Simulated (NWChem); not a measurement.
## Atomisation of acetic acid (C₂H₄O₂)

```
C
O 1 1.2049
O 1 1.3515 2 122.45
H 3 0.9728 1 106.47 2 0.00
C 1 1.5075 2 125.96 3 180.00
H 5 1.0960 1 109.64 2 0.00
H 5 1.1009 6 110.13 1 -121.03
H 5 1.1009 6 110.13 7 -117.95
```
Charge 0, spin multiplicity 1.

Program: NWChem. Structure: optimised with B3LYP/def2-SVP, a minimum by its harmonic frequencies. It is one conformer; others weren't searched.

Basis set: def2-TZVP. The atomisation energy is electronic alone: no zero-point, thermal, spin-orbit or counterpoise terms. No value is extrapolated to the basis-set limit. Free atoms are single determinants with multiplicities C 3, O 3, H 2. Correlated methods freeze the same cores in atoms and molecule, 4 orbitals in all.

Relative cost: rough, from shared machines, SCF included, LDA (SVWN5) = 1. Costs are the molecule's.

B3LYP has NWChem's definition, with VWN1-RPA local correlation. GW and range-separated runs recompute their integrals, the others keep them in memory, which bears on the times. No SCF solution was tested for a lower state. Open-shell Hartree-Fock references start from PBE0 orbitals; any time given for them includes that run.

| method | atomisation energy (kcal/mol) | relative cost |
|---|---|---|
| LDA (SVWN5) | 938.1 | 1 |
| B3LYP | 796.3 | under 3 |
| PBE0 | 802.3 | under 3 |
| HF | 561.0 | under 3 |
| PBE | 826.9 | under 3 |
| BP86 | (withheld) | under 3 |
| MP2 | 794.5 | under 3 |
| CAM-B3LYP | (withheld) | 20 |
| LC-wPBE (omega 0.3 per bohr) | 814.5 | 20 |

Question: Some entries are withheld; supply them.

Answer: 
- BP86, atomisation energy (kcal/mol): 830.8
- CAM-B3LYP, atomisation energy (kcal/mol): 802.8
